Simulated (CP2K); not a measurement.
# PBE0/TZV2P-MOLOPT-PBE0-GTH (core potential) run of SiH2O2 (SMILES O[Si]O)

What is the vertical ionisation energy of SiH2O2 at PBE0/TZV2P-MOLOPT-PBE0-GTH (core potential)? 

The calculation is run with CP2K 2026.2.

1 further run of the same task is left out (set aside as unsound or not needed).

### Step 1. The structure to begin with

The species is SiH2O2 (5 atoms), meant as a singlet with charge 0. As SMILES, `O[Si]O`. The shape is that of a PBE0-D4/def2-TZVP optimisation. This is one conformer, not always the lowest.

Bond lengths: O1–Si2 1.642 Å, Si2–O3 1.663 Å, O1–H4 0.964 Å, O3–H5 0.960 Å. Angles: O1–Si2–O3 99.4°, Si2–O1–H4 117.5°, Si2–O3–H5 116.1°.

### Step 2. The energy at PBE0/TZV2P-MOLOPT-PBE0-GTH (core potential)

gas.inp

```
&GLOBAL
 PROJECT_NAME gas
 RUN_TYPE ENERGY
 PRINT_LEVEL MEDIUM
&END GLOBAL

&FORCE_EVAL
 METHOD QUICKSTEP
 &DFT
  BASIS_SET_FILE_NAME BASIS_MOLOPT_UZH
  BASIS_SET_FILE_NAME BASIS_ADMM_UZH
  POTENTIAL_FILE_NAME POTENTIAL_UZH
  CHARGE 0
  MULTIPLICITY 1
  &QS
   METHOD GPW
   EPS_DEFAULT 1.0E-10
  &END QS
  &MGRID
   CUTOFF 400
   REL_CUTOFF 50
   NGRIDS 4
  &END MGRID
  &POISSON
   PERIODIC NONE
   POISSON_SOLVER MULTIPOLE
  &END POISSON
  &SCF
   SCF_GUESS ATOMIC
   EPS_SCF 1.0E-06
   MAX_SCF 40
   &OT ON
    MINIMIZER CG
    PRECONDITIONER FULL_SINGLE_INVERSE
   &END OT
   &OUTER_SCF
    EPS_SCF 1.0E-06
    MAX_SCF 8
   &END OUTER_SCF
  &END SCF
  &XC
   &XC_FUNCTIONAL
    &PBE
     SCALE_X 0.75
     SCALE_C 1.0
    &END PBE
   &END XC_FUNCTIONAL
   &HF
    FRACTION 0.25
    &SCREENING
     EPS_SCHWARZ 1.0E-09
     SCREEN_ON_INITIAL_P F
    &END SCREENING
    &INTERACTION_POTENTIAL
     POTENTIAL_TYPE COULOMB
    &END INTERACTION_POTENTIAL
    &MEMORY
     MAX_MEMORY 1050
    &END MEMORY
   &END HF
  &END XC
  &AUXILIARY_DENSITY_MATRIX_METHOD
   ADMM_TYPE ADMMS
   EXCH_CORRECTION_FUNC PBEX
  &END AUXILIARY_DENSITY_MATRIX_METHOD
  &PRINT
   &MOMENTS
    PERIODIC F
    REFERENCE COM
    MAX_MOMENT 1
   &END MOMENTS
   &MO_CUBES
    NLUMO 3
    NHOMO -1
    WRITE_CUBE F
   &END MO_CUBES
   &HIRSHFELD OFF
   &END HIRSHFELD
  &END PRINT
 &END DFT
 &SUBSYS
  &CELL
   ABC [angstrom] 10.3 8.4 8.4
   PERIODIC NONE
  &END CELL
  &COORD
   O      3.477850     4.165600     4.059200
   Si     4.709050     3.479900     4.901900
   O      5.957050     4.458700     4.402800
   H      3.689150     4.920100     3.498100
   H      6.822150     4.258100     4.767600
  &END COORD
  &KIND O
   BASIS_SET ORB TZV2P-MOLOPT-PBE0-GTH-q6
   BASIS_SET AUX_FIT admm-tzp-q6
   POTENTIAL GTH-PBE0-q6
  &END KIND
  &KIND Si
   BASIS_SET ORB TZV2P-MOLOPT-PBE0-GTH-q4
   BASIS_SET AUX_FIT admm-tzp-q4
   POTENTIAL GTH-PBE0-q4
  &END KIND
  &KIND H
   BASIS_SET ORB TZV2P-MOLOPT-PBE0-GTH-q1
   BASIS_SET AUX_FIT admm-tzp-q1
   POTENTIAL GTH-PBE0-q1
  &END KIND
 &END SUBSYS
&END FORCE_EVAL
```

Launch:

```sh
OMP_NUM_THREADS=1 cp2k.psmp -i gas.inp > gas.out 2>&1
```

What it wrote:

```text
CP2K| version string:                                       CP2K version 2026.2
[...]
 GLOBAL| Method name                                                        CP2K
[...]
 GLOBAL| Run type                                                         ENERGY
[...]
 DFT| Spin restricted Kohn-Sham (RKS) calculation                            RKS
 DFT| Multiplicity                                                             1
[...]
 DFT| Charge                                                                   0
[...]
 FUNCTIONAL| PBE:
 QS| Method:                                                                 GPW
[...]
 QS| Density cutoff [a.u.]:                                                200.0
[...]
 QS| Relative density cutoff [a.u.]:                                        25.0
[...]
                             - Atoms:                                          5
[...]
                             - Spherical basis functions:                    115
[...]
 Number of electrons:                                                         18
[...]
     1 OT CG       0.80E-01    2.6     0.13016715       -35.3668408726 -3.54E+01
[...]
    33 OT CG       0.14E+00    1.9     0.00000042       -37.1903399702 -7.27E-11
  *** SCF run converged in    33 steps ***
[...]
  Overlap energy of the core charge distribution:               0.00000008564583
  Self energy of the core charge distribution:                -95.26080558949600
  Core Hamiltonian energy:                                     26.86036653039550
  Hartree energy:                                              40.10589987486430
  Exchange-correlation energy:                                 -6.84192703724298
  Hartree-Fock Exchange energy:                                -2.05387383440573
  Total energy:                                               -37.19033997023908
[...]
                     Mulliken Population Analysis
 #  Atom  Element  Kind  Atomic population                           Net charge
       1     O        1          6.368797                             -0.368797
       2     Si       2          3.518675                              0.481325
       3     O        1          6.385638                             -0.385638
       4     H        3          0.865378                              0.134622
       5     H        3          0.861513                              0.138487
 # Total charge                             18.000000                 -0.000000
[...]
  Dipole moment [Debye]
    X=  0.1744142E+01 Y=  0.7138061E+00 Z= -0.1712521E+00  Total=      1.8923210
[...]
 HOMO - LUMO gap [eV] :    6.097143
 ENERGY| Total FORCE_EVAL ( QS ) energy [hartree]            -37.190339970239080
[...]
```

It took 1.7 min on 1 thread of Arm Neoverse V1, shared host; peak memory 0.74 GiB.

### Step 3. The doublet cation at the same level

job.inp

```
&GLOBAL
  PROJECT job
  RUN_TYPE ENERGY
  PRINT_LEVEL MEDIUM
&END
&FORCE_EVAL
  METHOD QUICKSTEP
  &DFT
    BASIS_SET_FILE_NAME BASIS_MOLOPT_UZH
    BASIS_SET_FILE_NAME BASIS_ADMM_UZH
    POTENTIAL_FILE_NAME POTENTIAL_UZH
    CHARGE 1
    MULTIPLICITY 2
    UKS T
    ! Quickstep
    &QS
      METHOD GPW
      EPS_DEFAULT 1.0E-10
    &END
    ! plane-wave cutoff in Ry
    &MGRID
      CUTOFF 400
      REL_CUTOFF 50
      NGRIDS 4
    &END
    ! isolated system
    &POISSON
      PERIODIC NONE
      POISSON_SOLVER MULTIPOLE
    &END
    &SCF
      SCF_GUESS ATOMIC
      EPS_SCF 1.0E-06
      MAX_SCF 50
      &OT ON
        MINIMIZER DIIS
        PRECONDITIONER FULL_ALL
      &END
      &OUTER_SCF
        EPS_SCF 1.0E-06
        MAX_SCF 8
      &END
    &END
    ! functional
    &XC
      &XC_FUNCTIONAL
        &PBE
          SCALE_X 0.75
          SCALE_C 1.0
        &END
      &END
      &HF
        FRACTION 0.25
        &SCREENING
          EPS_SCHWARZ 1.0E-09
          SCREEN_ON_INITIAL_P F
        &END
        &INTERACTION_POTENTIAL
          POTENTIAL_TYPE COULOMB
        &END
        &MEMORY
          MAX_MEMORY 1050
        &END
      &END
    &END
    &AUXILIARY_DENSITY_MATRIX_METHOD
      ADMM_TYPE ADMMS
      EXCH_CORRECTION_FUNC PBEX
    &END
    ! extra output
    &PRINT
      &MOMENTS
        PERIODIC F
        REFERENCE COM
        MAX_MOMENT 1
      &END
      &MO_CUBES
        NLUMO 3
        NHOMO -1
        WRITE_CUBE F
      &END
      &HIRSHFELD OFF
      &END
    &END
  &END
  ! atoms, cell and kinds
  &SUBSYS
    ! box in angstrom
    &CELL
      ABC [angstrom] 10.3 8.4 8.4
      PERIODIC NONE
    &END
    &COORD
      O     -1.443200    -0.105600    -0.275000
      Si    -0.212000    -0.791300     0.567700
      O      1.036000     0.187500     0.068600
      H     -1.231900     0.648900    -0.836100
      H      1.901100    -0.013100     0.433400
    &END
    &TOPOLOGY
      &CENTER_COORDINATES
      &END
    &END
    &KIND O
      BASIS_SET ORB TZV2P-MOLOPT-PBE0-GTH-q6
      BASIS_SET AUX_FIT admm-tzp-q6
      POTENTIAL GTH-PBE0-q6
    &END
    &KIND Si
      BASIS_SET ORB TZV2P-MOLOPT-PBE0-GTH-q4
      BASIS_SET AUX_FIT admm-tzp-q4
      POTENTIAL GTH-PBE0-q4
    &END
    &KIND H
      BASIS_SET ORB TZV2P-MOLOPT-PBE0-GTH-q1
      BASIS_SET AUX_FIT admm-tzp-q1
      POTENTIAL GTH-PBE0-q1
    &END
  &END
&END
```

Launch:

```sh
OMP_NUM_THREADS=1 cp2k.psmp -i job.inp -o job.out
```

What it wrote, cut to the lines that bear on the results:

```text
CP2K| version string:                                       CP2K version 2026.2
[...]
 GLOBAL| Method name                                                        CP2K
[...]
 GLOBAL| Run type                                                         ENERGY
[...]
 DFT| Spin unrestricted (spin-polarized) Kohn-Sham calculation               UKS
 DFT| Multiplicity                                                             2
[...]
 DFT| Charge                                                                   1
[...]
 FUNCTIONAL| PBE:
 QS| Method:                                                                 GPW
[...]
 QS| Density cutoff [a.u.]:                                                200.0
[...]
 QS| Relative density cutoff [a.u.]:                                        25.0
[...]
                             - Atoms:                                          5
[...]
                             - Spherical basis functions:                    115
[...]
 Number of electrons:                                                          9
[...]
     1 OT DIIS     0.15E+00    5.5     0.07832256       -34.6959854174 -3.47E+01
[...]
    30 OT DIIS     0.15E+00    4.7     0.00000088       -36.8404535556 -8.54E-10
  *** SCF run converged in    30 steps ***
[...]
  Overlap energy of the core charge distribution:               0.00000008564583
  Self energy of the core charge distribution:                -95.26080558949600
  Core Hamiltonian energy:                                     26.48741892829611
  Hartree energy:                                              40.54645436212314
  Exchange-correlation energy:                                 -6.62490549782208
  Hartree-Fock Exchange energy:                                -1.98861584438294
  Total energy:                                               -36.84045355563594
[...]
                     Mulliken Population Analysis
 #  Atom  Element  Kind  Atomic population (alpha,beta) Net charge  Spin moment
       1     O        1         3.140540     3.103102    -0.243642     0.037438
       2     Si       2         1.858122     1.085145     1.056733     0.772978
       3     O        1         3.197640     3.016305    -0.213945     0.181336
[...]
  Dipole moment [Debye]
    X=  0.2040022E+01 Y= -0.1563333E+01 Z=  0.1741198E+01  Total=      3.1044274
[...]
 HOMO - LUMO gap [eV] :    4.604820
 ENERGY| Total FORCE_EVAL ( QS ) energy [hartree]            -36.840453555635939
[...]
```

It took 2.5 min on 1 thread of Arm Neoverse V1, shared host; peak memory 0.98 GiB.

### Step 4. Summary of results

Level: PBE0/TZV2P-MOLOPT-PBE0-GTH (core potential).

| quantity | value |
| --- | --- |
| singlet SiH2O2: total energy | -37.19034 Eh |
| singlet SiH2O2: dipole moment | 1.89 D |
| singlet SiH2O2: HOMO energy | -7.18 eV |
| singlet SiH2O2: LUMO energy | -1.08 eV |
| singlet SiH2O2: HOMO–LUMO gap | 6.10 eV |
| doublet cation: total energy | -36.84045 Eh |
| doublet cation: HOMO energy (highest over α and β) | -16.09 eV |
| doublet cation: LUMO energy (lowest over α and β) | -11.63 eV |
| doublet cation: ⟨S²⟩ | 0.756 |
| vertical ionisation energy (to the doublet cation) | 9.521 eV |

The vertical ionisation energy comes to 9.52 eV (220 kcal/mol). The negative HOMO energy of the first species, 7.18 eV, lies 2.34 eV below that difference.
